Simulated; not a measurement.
Program: an electronic-structure code.

Input:

```yaml
crystal:
  periodic: [false, false, false]
  atoms:
    - { symbol: Si, position_ang: [0.266397, 0.0, -0.133429] }
    - { symbol: F, position_ang: [0.09662, 0.0, 1.500404] }
    - { symbol: H, position_ang: [1.727321, 0.0, -0.414448] }
    - { symbol: H, position_ang: [-0.378449, 1.229563, -0.661857] }
    - { symbol: H, position_ang: [-0.378449, -1.229563, -0.661857] }
    - { symbol: Cl, position_ang: [-3.01434, 0.0, 1.525077] }
    - { symbol: H, position_ang: [-1.790298, 0.0, 1.942711] }
basis:
  gaussian: { orbitals: def2-SVP }
hamiltonian:
  xc: pbe0
  dispersion: d4
neb:
  order_check: false
  images: 7
  f_tol: 0.05
  max_iterations: 8
  initial_path: linear
  final_atoms:
    - { symbol: Si, position_ang: [-0.33386639, 0.25515535, -0.39237175] }
    - { symbol: F, position_ang: [-0.21326583, -1.01996757, 2.39789856] }
    - { symbol: H, position_ang: [0.89788587, 0.7371188, 0.27981002] }
    - { symbol: H, position_ang: [-0.51382223, 0.93290715, -1.70436144] }
    - { symbol: H, position_ang: [-0.35198922, -1.21901945, -0.55920153] }
    - { symbol: Cl, position_ang: [-1.98353178, 0.80726082, 0.77719812] }
    - { symbol: H, position_ang: [-0.97260841, -0.49345509, 2.29762902] }
  spring: -5.0
```

Launched with:

```bash
$ dft run input.yaml --threads 1 --pin off --max-ram 2048MiB --backend cpu --events-out ev --progress --plain --runs-dir out
```

Does this input run?

The program refused the input.

```
Error: invalid value for `neb.spring`: must be finite and > 0; got -5 eV/Å²
```

Time and hardware: the PBE0-D4/def2-SVP path search behind this (7 atoms in its input) lasted 0.03 s of wall time on one thread of Intel Xeon at 2.6 GHz (Ice Lake). The host was shared with other jobs. The program was a development build.
